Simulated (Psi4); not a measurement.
# SiNH4O− (SMILES N[SiH-]O): PBE/def2-TZVPD (density fitting, sweep point 6)

What is the vertical ionisation energy of SiNH4O− at PBE/def2-TZVPD (density fitting, sweep point 6)? 

Program for the calculation: Psi4 1.11.

4 further runs of the same task are left out: 4 set aside as unsound or not needed.

## Step 1: The molecule

The species is SiNH4O− (7 atoms), meant as a singlet with charge -1. SMILES: `N[SiH-]O`. Geometry: relaxed at GFN2-xTB. This is one conformer, not always the lowest.

Bond lengths: N1–Si2 1.835 Å, Si2–O3 1.697 Å, N1–H4 1.017 Å, N1–H5 1.016 Å, Si2–H6 1.554 Å, O3–H7 0.962 Å. Angles: N1–Si2–O3 100.2°, N1–Si2–H6 94.0°, O3–Si2–H6 101.8°, Si2–N1–H4 110.5°, Si2–N1–H5 109.5°, Si2–O3–H7 113.4°, H4–N1–H5 105.9°.

## Step 2: The energy at PBE/def2-TZVPD (density fitting, sweep point 6)

The input, job.in:

```
memory 1600 MB

molecule system {
  -1 1
  N     -0.940250     0.080330    -0.489950
  Si     0.408150     0.625000     0.628660
  O      1.725490    -0.181570    -0.074880
  H     -0.881470     0.565790    -1.381210
  H     -1.837290     0.339730    -0.090590
  H      0.007340    -0.353090     1.768080
  H      1.518040    -1.076200    -0.360110
  symmetry c1
}

set basis def2-TZVPD
set reference rks
set puream true
set scf_type df
set dft_radial_points 99
set dft_spherical_points 590

result, w = energy("pbe", return_wfn=True)
print_variables()
```

Run with:

```
psi4 -i job.in -o job.out -n 1
```

job.out:

```text
[...]
  Running in c1 symmetry.
[...]
  Nuclear repulsion =  108.376372008166953
[...]
  Multiplicity = 1
[...]
  Nalpha       = 17
  Nbeta        = 17
[...]
    Number of basis functions: 156
[...]
   @DF-RKS iter   1:  -420.98616416881862    8.89379e-02   8.35677e-03 ADIIS/DIIS
[...]
   @DF-RKS iter  11:  -421.69765582291637   -2.46671e-08   1.68814e-07 DIIS
[...]
    Orbital Energies [Eh]
    ---------------------
    Doubly Occupied:
       1A    -65.180856     2A    -18.544943     3A    -13.770769
       4A     -4.822421     5A     -3.234586     6A     -3.233369
       7A     -3.229602     8A     -0.705167     9A     -0.571799
      10A     -0.278157    11A     -0.240089    12A     -0.208787
      13A     -0.118827    14A     -0.100028    15A     -0.065912
      16A     -0.050550    17A      0.057062
[...]
  @DF-RKS Final Energy:  -421.69765582291637
   => Energetics <=
    Nuclear Repulsion Energy =            108.3763720081669533
    One-Electron Energy =                -804.6588217962187173
    Two-Electron Energy =                 312.4067802790557380
    DFT Exchange-Correlation Energy =     -37.8219863139203980
    Empirical Dispersion Energy =           0.0000000000000000
    VV10 Nonlocal Energy =                  0.0000000000000000
    Total Energy =                       -421.6976558229163743
[...]
 Multipole Moments:
 ------------------------------------------------------------------------------------
     Multipole            Electronic (a.u.)      Nuclear  (a.u.)        Total (a.u.)
 ------------------------------------------------------------------------------------
 L = 1.  Multiply by 2.5417464519 to convert [e a0] to [Debye]
 Dipole X            :          2.1021775           -2.5989123           -0.4967348
 Dipole Y            :          0.6177815           -1.4022256           -0.7844441
 Dipole Z            :         -0.2479151           -0.6211001           -0.8690152
 Magnitude           :                                                    1.2717254
[...]
```

Wall time 18 s (1 thread of Intel Xeon 6975P-C (Granite Rapids), shared host); peak memory 1.1 GiB.

## Step 3: Doublet neutral SiNH4O at the same level

The input, h4nosi.in:

```
memory 1600 MB

molecule system {
  0 2
  N     -0.940250     0.080330    -0.489950
  Si     0.408150     0.625000     0.628660
  O      1.725490    -0.181570    -0.074880
  H     -0.881470     0.565790    -1.381210
  H     -1.837290     0.339730    -0.090590
  H      0.007340    -0.353090     1.768080
  H      1.518040    -1.076200    -0.360110
  symmetry c1
}

set {
  reference            uks
  puream               true
  scf_type             df
  dft_radial_points    99
  dft_spherical_points 590
  maxiter              100
}

energy('pbe/def2-TZVPD')
```

Run with:

```
psi4 -i h4nosi.in -o h4nosi.out -n 1
```

h4nosi.out:

```text
[...]
  Running in c1 symmetry.
[...]
  Nuclear repulsion =  108.376372008166953
[...]
  Multiplicity = 2
[...]
  Nalpha       = 17
  Nbeta        = 16
[...]
    Number of basis functions: 156
[...]
   @DF-UKS iter   1:  -421.07264073129562    2.46131e-03   7.87674e-03 DIIS/ADIIS
[...]
   @DF-UKS iter  11:  -421.65678226636476   -1.88318e-08   2.68561e-07 DIIS
[...]
   @S^2 Observed:                7.527040380E-01
[...]
    Orbital Energies [Eh]
    ---------------------
    Alpha Occupied:
       1A    -65.437119     2A    -18.745353     3A    -13.987519
       4A     -5.076620     5A     -3.488578     6A     -3.487106
       7A     -3.486078     8A     -0.905395     9A     -0.782988
      10A     -0.492524    11A     -0.444316    12A     -0.418408
      13A     -0.331459    14A     -0.305127    15A     -0.279969
      16A     -0.259832    17A     -0.196138
    Alpha Virtual:
      18A     -0.031047    19A     -0.029673    20A      0.008212
      21A      0.022157    22A      0.033738    23A      0.048384
      24A      0.068955    25A      0.072785    26A      0.079569
[...]
  @DF-UKS Final Energy:  -421.65678226636476
   => Energetics <=
    Nuclear Repulsion Energy =            108.3763720081669533
    One-Electron Energy =                -797.3560062343544814
    Two-Electron Energy =                 304.9244534346214550
    DFT Exchange-Correlation Energy =     -37.6016014747987271
    Empirical Dispersion Energy =           0.0000000000000000
    VV10 Nonlocal Energy =                  0.0000000000000000
    Total Energy =                       -421.6567822663647576
[...]
 Multipole Moments:
 ------------------------------------------------------------------------------------
     Multipole            Electronic (a.u.)      Nuclear  (a.u.)        Total (a.u.)
 ------------------------------------------------------------------------------------
 L = 1.  Multiply by 2.5417464519 to convert [e a0] to [Debye]
 Dipole X            :          1.9248872           -2.5989123           -0.6740252
 Dipole Y            :          1.5722301           -1.4022256            0.1700045
 Dipole Z            :          0.4091039           -0.6211001           -0.2119962
 Magnitude           :                                                    0.7267420
[...]
```

It took 27 s on 1 thread of Intel Xeon 6975P-C (Granite Rapids), shared host; peak memory 1.1 GiB.

## Step 4: Results

Level: PBE/def2-TZVPD (density fitting, sweep point 6).

| quantity | value |
| --- | --- |
| singlet SiNH4O−: total energy | -421.69766 Eh |
| singlet SiNH4O−: HOMO energy | 1.55 eV |
| singlet SiNH4O−: LUMO energy | 3.45 eV |
| singlet SiNH4O−: HOMO–LUMO gap (to an unbound level, set by the basis) | 1.90 eV |
| doublet neutral SiNH4O: total energy | -421.65678 Eh |
| doublet neutral SiNH4O: dipole moment | 1.85 D |
| doublet neutral SiNH4O: HOMO energy (highest over α and β) | -5.34 eV |
| doublet neutral SiNH4O: LUMO energy (lowest over α and β) | -3.84 eV |
| doublet neutral SiNH4O: ⟨S²⟩ | 0.753 |
| vertical detachment energy (to the doublet neutral) | 1.112 eV |

Removing an electron at fixed nuclei costs 1.11 eV (107 kJ/mol). The negative HOMO energy of the first species, -1.55 eV, lies 2.66 eV below that difference. The HOMO (singlet SiNH4O−) lies at positive energy, 1.55 eV, as semi-local functionals often give for anions; only total energies tell whether the electron is bound.
